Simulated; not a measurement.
Saddle point of C3H5NO, closed shell (C₃H₅NO (NC=CC=O) → C₃H₅NO (N=CC=CO); bonds formed: H1–O7; bonds broken: H1–N2), PBE0-D4/def2-TZVP structure:

H1  (-0.738, 0.142, 1.164)
N2  (0.457, -0.392, 1.319)
C3  (0.944, -0.421, 0.114)
H4  (1.942, -0.820, -0.075)
C5  (0.174, 0.069, -0.961)
C6  (-1.081, 0.564, -0.680)
O7  (-1.572, 0.597, 0.507)
H8  (1.042, -0.753, 2.058)
H9  (0.552, 0.058, -1.972)
H10  (-1.719, 0.956, -1.475)
(Å)

Energies are electronic, without zero-point energy. Barriers and step energies count from the start structure reached by relaxing down the imaginary mode; all methods use the PBE0-D4 structures, on which another method's saddle can fall below an end. Basis: def2-TZVPP, with def2-QZVPP for the basis limit; cores frozen in the correlated methods. B3LYP uses VWN-RPA correlation. Extrapolation: Hartree–Fock as exp(−7.88 √X), correlation as X^−2.97.

```csv
method,barrier (eV),step energy (eV)
SPW92,0.120,0.201
PBE-D4,0.279,0.283
BLYP-D4,0.366,0.326
r2SCAN-D4,?,0.305
B97M-V,?,0.353
PBE0-D4,0.349,0.305
B3LYP-D4,0.413,0.341
r2SCAN0-D4,?,0.318
BHLYP-D4,0.508,0.374
CAM-B3LYP-D4,0.414,0.335
wB97X-V,0.417,0.329
wB97M-V,0.416,0.313
B2PLYP,0.400,0.324
PBE-QIDH,0.369,0.297
RPA on PBE,0.352,0.251
HF,0.729,0.467
MP2,0.337,0.259
CCSD,0.438,0.274
CCSD(T),0.369,0.241
```

(1) Fill in the withheld barriers. (To be estimated.)

T1 diagnostic: at most 0.019.

Results:

(1) Computed: r2SCAN0-D4 0.370; r2SCAN-D4 0.315; B97M-V 0.436 eV. Each is the energy of the saddle less that of the start structure, by the same method.

For comparison, the barrier by CCSD(T) at an estimated basis limit (MP2 extrapolated from triple and quadruple zeta, plus CCSD(T) − MP2 in triple zeta) is 0.380 eV.

For scale, one of the runs: CCSD(T)/def2-TZVPP, 225 basis functions, launched by `dft run in.yaml --threads 4 --pin off --events-out ev --progress --plain --max-ram 9574MiB`. Time: 51 s of wall clock on 4 CPU threads of an Intel Xeon Platinum 8375C; the host was shared. Peak host memory: 4 GiB.
